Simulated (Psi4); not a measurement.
**S2F2 (SMILES FSSF) at MN15/def2-SVP (sweep point 4)**

Aim: the energy change on altering one bond length of S2F2 at MN15/def2-SVP (sweep point 4), from 2 runs. 

The results are computed with Psi4 1.11.

### 1 The structure to begin with

S2F2 has 4 atoms, charge 0, and is taken as a singlet. SMILES: `FSSF`. The shape is that of a PBE0-D4/def2-TZVP optimisation.

Bond lengths: F1–S2 1.631 Å, S2–S3 1.890 Å, S3–F4 1.631 Å. Angles: F1–S2–S3 108.6°, S2–S3–F4 108.6°.

### 2 The energy at MN15/def2-SVP (sweep point 4)

job.in

```
memory 1.6 GB

molecule mol {
  0 1
  F     -1.783750    -0.199930    -0.621590
  S     -0.467670     0.764150    -0.632370
  S      1.044990    -0.276390    -0.184720
  F      1.206410    -0.287820     1.438680
  units angstrom
  symmetry c1
}

set basis def2-SVP
set puream true
set scf_type pk
set dft_radial_points 99
set dft_spherical_points 590

result, w = energy("mn15", return_wfn=True)
print_variables()
```

Command:

```
$ psi4 -n 1 job.in job.out
```

job.out:

```text
Psi4 1.11 release

   => Loading Basis Set <=

    Name: DEF2-SVP
    Role: ORBITAL
    Keyword: BASIS

         ---------------------------------------------------------
                                   SCF
                              RKS Reference
                        1 Threads,   1525 MiB Core
         ---------------------------------------------------------

  ==> Geometry <==

    Molecular point group: c1
    Full point group: C1

    Geometry (in Angstrom), charge = 0, multiplicity = 1:

       Center              X                  Y                   Z               Mass
    ------------   -----------------  -----------------  -----------------  -----------------
         F           -1.857219769958    -0.262007372986    -0.517601813373    18.998403162730
         S           -0.541139769958     0.702072627014    -0.528381813373    31.972071174400
         S            0.971520230042    -0.338467372986    -0.080731813373    31.972071174400
         F            1.132940230042    -0.349897372986     1.542668186627    18.998403162730

  Running in c1 symmetry.

  Rotational constants: A =      0.37924  B =      0.09241  C =      0.08556 [cm^-1]
  Rotational constants: A =  11369.40702  B =   2770.44703  C =   2565.10315 [MHz]
  Nuclear repulsion =  230.128319113788450

  Charge       = 0
  Multiplicity = 1
  Electrons    = 50
  Nalpha       = 25
  Nbeta        = 25

  ==> Algorithm <==

  SCF Algorithm Type is PK.
  DIIS enabled.
  MOM disabled.
  Fractional occupation disabled.
  Guess Type is SAD.
  Energy threshold   = 1.00e-06
  Density threshold  = 1.00e-06
  Integral threshold = 1.00e-12

  ==> Primary Basis <==

  Basis Set: DEF2-SVP
    Blend: DEF2-SVP
    Number of shells: 28
    Number of basis functions: 64
    Number of Cartesian functions: 68
    Spherical Harmonics?: true
    Max angular momentum: 2

  ==> DFT Potential <==

   => LibXC <=

    Version 7.1.2

   => Composite Functional: MN15 <=

   MN15 Hybrid Meta-GGA Exchange-Correlation Functional

    Deriv               =              1
    GGA                 =           TRUE
    Meta                =           TRUE

    Exchange Hybrid     =           TRUE
    MP2 Hybrid          =          FALSE

   => Exchange Functionals <=

    1.0000   XC_HYB_MGGA_X_MN15

   => Exact (HF) Exchange <=

    0.4400               HF

   => Correlation Functionals <=

    1.0000   XC_MGGA_C_MN15

   => LibXC Density Thresholds  <==

    XC_MGGA_C_MN15:  1.00E-15
    XC_HYB_MGGA_X_MN15:  1.00E-15

   => Molecular Quadrature <=

    Radial Scheme          =       TREUTLER
    Pruning Scheme         =           NONE
    Nuclear Scheme         =       TREUTLER

    Blocking Scheme        =         OCTREE
    BS radius alpha        =              1
    Pruning alpha          =              1
    Radial Points          =             99
    Spherical Points       =            590
    Total Points           =         217304
    Total Blocks           =           1655
    Max Points             =            256
    Max Functions          =             61
    Weights Tolerance      =       1.00E-15

  ==> Integral Setup <==

  Using in-core PK algorithm.
   Calculation information:
      Number of atoms:                   4
      Number of AO shells:              28
      Number of primitives:             60
      Number of atomic orbitals:        68
      Number of basis functions:        64

      Integral cutoff                 1.00e-12
      Number of threads:                 1

  Performing in-core PK
  Using 4328480 doubles for integral storage.
  We computed 67642 shell quartets total.
  Whereas there are 82621 unique shell quartets.

  ==> DiskJK: Disk-Based J/K Matrices <==

    J tasked:                  Yes
    K tasked:                  Yes
    wK tasked:                  No
    Memory [MiB]:              400
    Schwarz Cutoff:          1E-12

  Cached 100.0% of DFT collocation blocks in 0.726 [GiB].

  Minimum eigenvalue in the overlap matrix is 1.6471933618E-02.
  Reciprocal condition number of the overlap matrix is 4.9673002423E-03.
    Using symmetric orthogonalization.

  ==> Pre-Iterations <==

  SCF Guess: Superposition of Atomic Densities via on-the-fly atomic UHF (no occupation information).

   -------------------------
    Irrep   Nso     Nmo
   -------------------------
     A         64      64
   -------------------------
    Total      64      64
   -------------------------

  ==> Iterations <==

                        Total Energy        Delta E     RMS |[F,P]|

   @RKS iter SAD:  -995.08802567287853   -9.95088e+02   0.00000e+00
   @RKS iter   1:  -995.08397983707766    4.04584e-03   7.12154e-03 ADIIS/DIIS
   @RKS iter   2:  -995.01484259039751    6.91372e-02   1.02712e-02 ADIIS/DIIS
   @RKS iter   3:  -995.15281913158151   -1.37977e-01   7.75161e-04 ADIIS/DIIS
   @RKS iter   4:  -995.15393605908810   -1.11693e-03   1.57392e-04 ADIIS/DIIS
   @RKS iter   5:  -995.15399944022249   -6.33811e-05   3.55132e-05 DIIS
   @RKS iter   6:  -995.15400393101027   -4.49079e-06   5.44694e-06 DIIS
   @RKS iter   7:  -995.15400429211957   -3.61109e-07   2.12563e-06 DIIS
   @RKS iter   8:  -995.15400430766431   -1.55447e-08   5.49978e-07 DIIS
  Energy and wave function converged.

  ==> Post-Iterations <==

   Electrons on quadrature grid:
      Ntotal   =   50.0000024144 ; deviation = 2.414e-06

    Orbital Energies [Eh]
    ---------------------

    Doubly Occupied:

       1A    -87.885591     2A    -87.885431     3A    -24.289283
       4A    -24.289255     5A     -7.820300     6A     -7.820213
       7A     -6.020557     8A     -6.020354     9A     -6.010423
      10A     -6.009936    11A     -5.999833    12A     -5.999832
      13A     -1.233171    14A     -1.227131    15A     -0.893044
      16A     -0.699199    17A     -0.588858    18A     -0.539698
      19A     -0.536459    20A     -0.506317    21A     -0.506161
      22A     -0.475487    23A     -0.396844    24A     -0.342140
      25A     -0.333398

    Virtual:

      26A     -0.015783    27A     -0.014403    28A      0.038500
      29A      0.292938    30A      0.415148    31A      0.451394
      32A      0.481162    33A      0.489324    34A      0.569302
      35A      0.600914    36A      0.616556    37A      0.635119
      38A      0.666311    39A      0.675024    40A      0.727946
      41A      0.833862    42A      0.834227    43A      0.900405
      44A      0.904797    45A      0.933581    46A      1.222401
      47A      1.225939    48A      1.231387    49A      1.242813
      50A      1.256168    51A      1.273763    52A      1.295913
      53A      1.686995    54A      1.746973    55A      3.071518
      56A      3.071606    57A      3.072268    58A      3.073581
      59A      3.095608    60A      3.100825    61A      3.103297
      62A      3.107713    63A      3.389738    64A      3.392479

    Final Occupation by Irrep:
              A
    DOCC [    25 ]
    NA   [    25 ]
    NB   [    25 ]

  @RKS Final Energy:  -995.15400430766431

   => Energetics <=

    Nuclear Repulsion Energy =            230.1283191137884501
    One-Electron Energy =               -1835.6376038959151629
    Two-Electron Energy =                 651.3994570559144677
    DFT Exchange-Correlation Energy =     -41.0441765814519997
    Empirical Dispersion Energy =           0.0000000000000000
    VV10 Nonlocal Energy =                  0.0000000000000000
    Total Energy =                       -995.1540043076643087

Computation Completed

Properties will be evaluated at   0.000000,   0.000000,   0.000000 [a0]

Properties computed using the SCF density matrix

 Multipole Moments:

 ------------------------------------------------------------------------------------
     Multipole            Electronic (a.u.)      Nuclear  (a.u.)        Total (a.u.)
 ------------------------------------------------------------------------------------

 L = 1.  Multiply by 2.5417464519 to convert [e a0] to [Debye]
 Dipole X            :         -0.3695438            0.6946095            0.3250657
 Dipole Y            :         -0.3122215            0.5868381            0.2746166
 Dipole Z            :          0.5230424           -0.9830746           -0.4600322
 Magnitude           :                                                    0.6266670

 ------------------------------------------------------------------------------------

	total time  =          9 seconds =       0.15 minutes

  Variable Map:
  ----------------------------------------------------------------------------
  "CURRENT ENERGY"              =>    -995.154004307664
  "CURRENT REFERENCE ENERGY"    =>    -995.154004307664
  "DD SOLVATION ENERGY"         =>       0.000000000000
  "DFT FUNCTIONAL TOTAL ENERGY" =>    -995.154004307664
  "DFT TOTAL ENERGY"            =>    -995.154004307664
  "DFT VV10 ENERGY"             =>       0.000000000000
  "DFT XC ENERGY"               =>     -41.044176581452
  "GRID ELECTRONS ALPHA"        =>      25.000001207203
  "GRID ELECTRONS BETA"         =>      25.000001207203
  "GRID ELECTRONS TOTAL"        =>      50.000002414406
  "NUCLEAR REPULSION ENERGY"    =>     230.128319113788
  "ONE-ELECTRON ENERGY"         =>   -1835.637603895915
  "PCM POLARIZATION ENERGY"     =>       0.000000000000
  "PE ENERGY"                   =>       0.000000000000
  "SCF ITERATION ENERGY"        =>    -995.154004307664
  "SCF ITERATIONS"              =>       8.000000000000
  "SCF TOTAL ENERGY"            =>    -995.154004307664
  "TWO-ELECTRON ENERGY"         =>     651.399457055914
  "XC GRID RADIAL POINTS"       =>      99.000000000000
  "XC GRID SPHERICAL POINTS"    =>     590.000000000000
  "XC GRID TOTAL POINTS"        =>  217304.000000000000

  Array Variable Map:
  ----------------------------------------------------------------------------
  "CURRENT DIPOLE"              =>       0.325065678103 ... -0.460032161680 1 by 3
  "SCF DIPOLE"                  =>       0.325065678103 ... -0.460032161680 1 by 3
  "SCF TOTAL ENERGIES"          =>    -995.088025672879 ... -995.154004307664 1 by 9

    Psi4 run time: 0:00:09.24
```

It took 11 s on 1 thread of Intel Xeon Platinum 8259CL at 2.50GHz (Skylake/Cascade Lake), shared host; peak memory 0.99 GiB.

### 3 The distorted shape at the same level

f2s2.inp

```
memory 1600 mb

molecule m {
  0 1
  F     -2.836604    -0.971187    -0.612966
  S     -0.467670     0.764150    -0.632370
  S      1.044990    -0.276390    -0.184720
  F      1.206410    -0.287820     1.438680
  units angstrom
  symmetry c1
}

set {
  basis def2-SVP
  reference rks
  puream true
  scf_type pk
  dft_radial_points 99
  dft_spherical_points 590
}

e, wfn = energy("mn15", return_wfn=True)
```

Command:

```
$ psi4 -i f2s2.inp -o f2s2.out -n 1
```

f2s2.out:

```text
Psi4 1.11 release

   => Loading Basis Set <=

    Name: DEF2-SVP
    Role: ORBITAL
    Keyword: BASIS

         ---------------------------------------------------------
                                   SCF
                              RKS Reference
                        1 Threads,   1525 MiB Core
         ---------------------------------------------------------

  ==> Geometry <==

    Molecular point group: c1
    Full point group: C1

    Geometry (in Angstrom), charge = 0, multiplicity = 1:

       Center              X                  Y                   Z               Mass
    ------------   -----------------  -----------------  -----------------  -----------------
         F           -2.713856793134    -0.889527713492    -0.510585040214    18.998403162730
         S           -0.344922793134     0.845809286508    -0.529989040214    31.972071174400
         S            1.167737206866    -0.194730713492    -0.082339040214    31.972071174400
         F            1.329157206866    -0.206160713492     1.541060959786    18.998403162730

  Running in c1 symmetry.

  Rotational constants: A =      0.23196  B =      0.06363  C =      0.05572 [cm^-1]
  Rotational constants: A =   6953.99821  B =   1907.56233  C =   1670.36521 [MHz]
  Nuclear repulsion =  199.515548946766842

  Charge       = 0
  Multiplicity = 1
  Electrons    = 50
  Nalpha       = 25
  Nbeta        = 25

  ==> Algorithm <==

  SCF Algorithm Type is PK.
  DIIS enabled.
  MOM disabled.
  Fractional occupation disabled.
  Guess Type is SAD.
  Energy threshold   = 1.00e-06
  Density threshold  = 1.00e-06
  Integral threshold = 1.00e-12

  ==> Primary Basis <==

  Basis Set: DEF2-SVP
    Blend: DEF2-SVP
    Number of shells: 28
    Number of basis functions: 64
    Number of Cartesian functions: 68
    Spherical Harmonics?: true
    Max angular momentum: 2

  ==> DFT Potential <==

   => LibXC <=

    Version 7.1.2

   => Composite Functional: MN15 <=

   MN15 Hybrid Meta-GGA Exchange-Correlation Functional

    Deriv               =              1
    GGA                 =           TRUE
    Meta                =           TRUE

    Exchange Hybrid     =           TRUE
    MP2 Hybrid          =          FALSE

   => Exchange Functionals <=

    1.0000   XC_HYB_MGGA_X_MN15

   => Exact (HF) Exchange <=

    0.4400               HF

   => Correlation Functionals <=

    1.0000   XC_MGGA_C_MN15

   => LibXC Density Thresholds  <==

    XC_MGGA_C_MN15:  1.00E-15
    XC_HYB_MGGA_X_MN15:  1.00E-15

   => Molecular Quadrature <=

    Radial Scheme          =       TREUTLER
    Pruning Scheme         =           NONE
    Nuclear Scheme         =       TREUTLER

    Blocking Scheme        =         OCTREE
    BS radius alpha        =              1
    Pruning alpha          =              1
    Radial Points          =             99
    Spherical Points       =            590
    Total Points           =         218269
    Total Blocks           =           1645
    Max Points             =            256
    Max Functions          =             61
    Weights Tolerance      =       1.00E-15

  ==> Integral Setup <==

  Using in-core PK algorithm.
   Calculation information:
      Number of atoms:                   4
      Number of AO shells:              28
      Number of primitives:             60
      Number of atomic orbitals:        68
      Number of basis functions:        64

      Integral cutoff                 1.00e-12
      Number of threads:                 1

  Performing in-core PK
  Using 4328480 doubles for integral storage.
  We computed 59503 shell quartets total.
  Whereas there are 82621 unique shell quartets.

  ==> DiskJK: Disk-Based J/K Matrices <==

    J tasked:                  Yes
    K tasked:                  Yes
    wK tasked:                  No
    Memory [MiB]:              460
    Schwarz Cutoff:          1E-12

  Cached 100.0% of DFT collocation blocks in 0.667 [GiB].

  Minimum eigenvalue in the overlap matrix is 1.8972109688E-02.
  Reciprocal condition number of the overlap matrix is 5.8719669458E-03.
    Using symmetric orthogonalization.

  ==> Pre-Iterations <==

  SCF Guess: Superposition of Atomic Densities via on-the-fly atomic UHF (no occupation information).

   -------------------------
    Irrep   Nso     Nmo
   -------------------------
     A         64      64
   -------------------------
    Total      64      64
   -------------------------

  ==> Iterations <==

                        Total Energy        Delta E     RMS |[F,P]|

   @RKS iter SAD:  -994.60983925229527   -9.94610e+02   0.00000e+00
   @RKS iter   1:  -994.69177145955553   -8.19322e-02   1.21829e-02 ADIIS/DIIS
   @RKS iter   2:  -981.56263960361593    1.31291e+01   3.87705e-02 ADIIS/DIIS
   @RKS iter   3:  -994.83578192205243   -1.32731e+01   8.20720e-03 ADIIS/DIIS
   @RKS iter   4:  -994.92217314802804   -8.63912e-02   5.51248e-03 ADIIS/DIIS
   @RKS iter   5:  -994.92581521335535   -3.64207e-03   6.59879e-03 ADIIS/DIIS
   @RKS iter   6:  -994.94965210565010   -2.38369e-02   5.66299e-03 ADIIS/DIIS
   @RKS iter   7:  -994.99044937259839   -4.07973e-02   3.73646e-03 ADIIS/DIIS
   @RKS iter   8:  -995.01734887908890   -2.68995e-02   1.46674e-03 ADIIS/DIIS
   @RKS iter   9:  -995.02066547421566   -3.31660e-03   7.95688e-04 ADIIS/DIIS
   @RKS iter  10:  -995.02203916679548   -1.37369e-03   2.75170e-05 DIIS
   @RKS iter  11:  -995.02203924284981   -7.60543e-08   3.47424e-05 DIIS
   @RKS iter  12:  -995.02204139575417   -2.15290e-06   1.77327e-05 DIIS
   @RKS iter  13:  -995.02204200174890   -6.05995e-07   6.73197e-06 DIIS
   @RKS iter  14:  -995.02204210769639   -1.05947e-07   6.61152e-07 DIIS
  Energy and wave function converged.

  ==> Post-Iterations <==

   Electrons on quadrature grid:
      Ntotal   =   49.9999966038 ; deviation = -3.396e-06

    Orbital Energies [Eh]
    ---------------------

    Doubly Occupied:

       1A    -87.962733     2A    -87.891255     3A    -24.341279
       4A    -24.163136     5A     -7.893525     6A     -7.828515
       7A     -6.092425     8A     -6.081374     9A     -6.077607
      10A     -6.024327    11A     -6.021803    12A     -6.009370
      13A     -1.280006    14A     -1.014508    15A     -0.938410
      16A     -0.726925    17A     -0.589184    18A     -0.568169
      19A     -0.566592    20A     -0.458896    21A     -0.439631
      22A     -0.388846    23A     -0.334541    24A     -0.333923
      25A     -0.308477

    Virtual:

      26A     -0.192511    27A     -0.063759    28A     -0.004282
      29A      0.252209    30A      0.387455    31A      0.416485
      32A      0.431920    33A      0.446496    34A      0.528046
      35A      0.553214    36A      0.604603    37A      0.605669
      38A      0.633717    39A      0.635618    40A      0.646938
      41A      0.698283    42A      0.786059    43A      0.869190
      44A      0.871735    45A      0.888130    46A      1.185353
      47A      1.206259    48A      1.207977    49A      1.232118
      50A      1.243563    51A      1.271769    52A      1.280838
      53A      1.385341    54A      1.671860    55A      3.024158
      56A      3.025749    57A      3.048502    58A      3.057841
      59A      3.190765    60A      3.194933    61A      3.195052
      62A      3.224349    63A      3.224355    64A      3.341974

    Final Occupation by Irrep:
              A
    DOCC [    25 ]
    NA   [    25 ]
    NB   [    25 ]

  @RKS Final Energy:  -995.02204210769639

   => Energetics <=

    Nuclear Repulsion Energy =            199.5155489467668417
    One-Electron Energy =               -1774.2127703226983613
    Two-Electron Energy =                 620.6270130417323116
    DFT Exchange-Correlation Energy =     -40.9518337734971141
    Empirical Dispersion Energy =           0.0000000000000000
    VV10 Nonlocal Energy =                  0.0000000000000000
    Total Energy =                       -995.0220421076963930

Computation Completed

Properties will be evaluated at   0.000000,   0.000000,   0.000000 [a0]

Properties computed using the SCF density matrix

 Multipole Moments:

 ------------------------------------------------------------------------------------
     Multipole            Electronic (a.u.)      Nuclear  (a.u.)        Total (a.u.)
 ------------------------------------------------------------------------------------

 L = 1.  Multiply by 2.5417464519 to convert [e a0] to [Debye]
 Dipole X            :          0.7779827            1.3279754            2.1059581
 Dipole Y            :         -0.2229599            1.0508036            0.8278437
 Dipole Z            :          0.7533546           -0.9882625           -0.2349080
 Magnitude           :                                                    2.2749871

 ------------------------------------------------------------------------------------

	total time  =         12 seconds =       0.20 minutes

    Psi4 run time: 0:00:12.27
```

Wall time 14 s (1 thread of Intel Xeon Platinum 8259CL at 2.50GHz (Skylake/Cascade Lake), shared host); peak memory 0.93 GiB.

### 4 What came out

Level: MN15/def2-SVP (sweep point 4).

| quantity | value |
| --- | --- |
| first shape: total energy | -995.15400 Eh |
| first shape: dipole moment | 1.59 D |
| first shape: HOMO energy | -9.07 eV |
| first shape: LUMO energy | -0.43 eV |
| first shape: HOMO–LUMO gap | 8.64 eV |
| distorted shape: total energy | -995.02204 Eh |
| distorted shape: dipole moment | 5.78 D |
| distorted shape: HOMO energy | -8.39 eV |
| distorted shape: LUMO energy | -5.24 eV |
| distorted shape: HOMO–LUMO gap | 3.16 eV |
| energy change with the F1–S2 bond stretched from 1.631 to 2.937 Å | 3.591 eV |

**Reading.** One bond (distorted shape) is far stretched, which a spin-restricted single reference describes badly; a broken-symmetry solution may lie lower. With the F1–S2 bond stretched from 1.631 to 2.937 Å the energy rises by 3.59 eV (83 kcal/mol). The first shape isn't relaxed at this level, so the change isn't measured from a minimum. A restricted reference can't describe the breaking bond well at this length.
